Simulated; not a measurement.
Input (RI-MP2/cc-pVQZ): A basis named .json is the Basis Set Exchange file of that set.

Input:
```yaml
crystal:
  periodic: [false, false, false]
  atoms:
    - {symbol: C, position_ang: [-0.01250278, -0.16829834, 1.14391076]}
    - {symbol: N, position_ang: [0.06210633, 0.65089648, 0.00291556]}
    - {symbol: C, position_ang: [-0.01858037, -0.15746407, -1.14536995]}
    - {symbol: H, position_ang: [0.80260144, -0.95701479, 1.22954715]}
    - {symbol: H, position_ang: [0.04682900, 0.42338074, 2.07234418]}
    - {symbol: H, position_ang: [-0.96149308, -0.78871542, 1.23502697]}
    - {symbol: H, position_ang: [0.79603786, -0.94531417, -1.24279419]}
    - {symbol: H, position_ang: [0.03583597, 0.44297756, -2.06846351]}
    - {symbol: H, position_ang: [-0.96805666, -0.77701480, -1.23731438]}
basis:
  gaussian:
    orbitals: cc-pVQZ
    fitting: {mean_field: def2-universal-jkfit, correlation: cc-pVQZ-RIFIT.json}
total_charge: -1
magnetization: {spin_polarized: false}
correlation: {method: mp2, electrons: outside_noble_gas}
```

End of the output:

```
WARN dft: RAYON_NUM_THREADS=4 ignored (pool sized by the plan → 4); use --threads N
Functional definition: HF
integrals: 0.38 GiB planned
335 factors; integrals over basis functions are off by at most 4.4e0 eV
mean field: 0.93 GiB planned
mean field evaluation 1: about -3634.7382 eV, gradient 2.3e1 eV
mean field evaluation 2: about -3636.1118 eV, gradient 9.7e0 eV
mean field evaluation 4: about -3636.3793 eV, gradient 5.5e-1 eV
mean field evaluation 8: about -3636.3814 eV, gradient 1.4e-6 eV
mean field -3636.38141012 eV, -133.6345519939 hartree, gradient 1.4e-6 eV, S^2 0.000000; 0 other end points of the search recorded, 0 dependent functions left out
3 core orbitals not correlated
726 factors; their error is unknown
reference -3636.38141012 eV, -133.6345519939 hartree; 10, 10 occupied and 332, 332 virtual orbitals, 726 factors
second order -17.23215336 eV of doubles, -0.00000000 eV of singles
Total energy: -3653.61356347 eV, -134.2678219494 hartree
```
